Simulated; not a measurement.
# H₃O+ (singlet): wave-function methods side by side at distance O1–H4 = 2.625 Å, 6-31G

Aim: climb from Hartree-Fock through coupled cluster and multireference methods for H₃O+ (singlet) at one geometry and basis, and see what each rung misses.

Computed with an electronic-structure code, Gaussian basis. Level: 6-31G, core rule «outside noble gas», up to 1 orbitals frozen.

To be run: UHF; CCSD(T) on RHF; CCSD(T) on UHF; BCCD(T) on RHF; CISD; CCSDT(Q) on RHF; CCSDT(Q) on UHF; CISDTQ; CCSDTQ on RHF; CCSDTQ on UHF; CASSCF and MRCISD+Q, 2 electrons in 2 orbitals; CASSCF and NEVPT2, 2 electrons in 2 orbitals; CASSCF and MRCISD+Q, 8 electrons in 7 orbitals; CASSCF and NEVPT2, 8 electrons in 7 orbitals; Full CI.

22 further runs of the same task are left out: 2 for a known fault of the program, 11 that didn't finish, 9 set aside as unsound or not needed.

### Step 1. The geometry

The geometry derives from a PBE0/def2-TZVP stationary point (not a proven minimum). One bond is set to the value named and the two fragments are kept rigid.

4 atoms, charge 1, spin multiplicity 1.

Atoms are counted from 1 here; the program's logs count them from 0.

Bond lengths: O1–H2 0.978 Å, O1–H3 0.978 Å. Angles: H2–O1–H3 113.0°.

### Step 2. UHF

The input, in.yaml:

```yaml
crystal:
  periodic: [false, false, false]
  atoms:
    - {symbol: O, position_ang: [0.041201, 0.073204, -0.065478]}
    - {symbol: H, position_ang: [0.982075, 0.087477, 0.201750]}
    - {symbol: H, position_ang: [-0.442501, 0.882729, 0.194445]}
    - {symbol: H, position_ang: [-1.193571, -2.132197, 0.643162]}
basis:
  gaussian: {orbitals: 6-31G}
total_charge: 1
magnetization: {spin_polarized: true, initial_magnetization: 0}
hamiltonian: {xc: hf}
output: {orbitals: {seedname: orbitals}}
```

Run with:

```bash
$ dft run in.yaml --threads 1 --pin off --events-out ev --progress --plain --max-ram 2393MiB
```

The runs that follow: CCSD(T) on RHF; CCSD(T) on UHF; BCCD(T) on RHF; CISD; CCSDT(Q) on RHF; CCSDT(Q) on UHF; CISDTQ; CCSDTQ on RHF; CCSDTQ on UHF; CASSCF and MRCISD+Q, 2 electrons in 2 orbitals; CASSCF and NEVPT2, 2 electrons in 2 orbitals; CASSCF and MRCISD+Q, 8 electrons in 7 orbitals; CASSCF and NEVPT2, 8 electrons in 7 orbitals; Full CI.

Before running them: what should the planned runs give, taken together? Wanted: FCI below the RHF energy; RMP2 from FCI; UMP2 from FCI; RCCSD from FCI; RCCSD(T) from FCI; UCCSD(T) from FCI; RCCSDT(Q) from FCI; UCCSDT(Q) from FCI; NEVPT2 pair from FCI.

**Answer**, as computed:

| quantity | value |
| --- | --- |
| FCI below the RHF energy | -4.5810 eV |
| RMP2 from FCI | +65.0 kJ/mol |
| UMP2 from FCI | +60.6 kJ/mol |
| RCCSD from FCI | +23.0 kJ/mol |
| RCCSD(T) from FCI | -53.3 kJ/mol |
| UCCSD(T) from FCI | +10.4 kJ/mol |
| RCCSDT(Q) from FCI | +3.3 kJ/mol |
| UCCSDT(Q) from FCI | -1.3 kJ/mol |
| NEVPT2 pair from FCI | +43.3 kJ/mol |
| MRCISD+Q pair from FCI | +12.3 kJ/mol |
| NEVPT2 valence from FCI | +26.0 kJ/mol |
| levels within 1 kcal/mol (43 meV) | BCCD(T), RCCSDT, UCCSDT, CISDTQ, RCCSDT(Q), UCCSDT(Q), RCCSDTQ, UCCSDTQ, MRCISD+Q valence |
| T1 diagnostic | 0.167 |
| effectively unpaired electrons | 0.59 |

**Reading.** RCCSD(T) lands -53.3 kJ/mol from the yardstick (12.1 % of the correlation energy). CCSD(T) misses by -53.3 kJ/mol on the restricted determinant and by +10.4 kJ/mol on the unrestricted one; the two need not hold the same state or core. RCCSD(T), UCCSDT(Q) fall below full CI: unrestricted runs freeze a spin-polarised core, another one than full CI's, and coupled cluster isn't variational. The occupations show some static correlation. Of the multireference levels listed MRCISD+Q valence comes nearest in total energy (+2.5 kJ/mol), which doesn't show that its space is the better one. These misses are within one basis, not against nature.

Time and hardware: 15 timed runs behind this (inputs of 4 atoms) took 0.09 to 22 s of wall time each (median 0.51 s), on one thread of Arm Neoverse V1. For example: BCCD(T)/6-31G, 0.27 s; CCSD(T)/6-31G (2 runs), 0.24 to 0.69 s each; CCSDT(Q)/6-31G (2 runs), 0.51 to 2.8 s each; CCSDTQ/6-31G (2 runs), 2.9 to 22 s each. Each time covers all that its run computed. The hosts were shared, and the program was a development build.
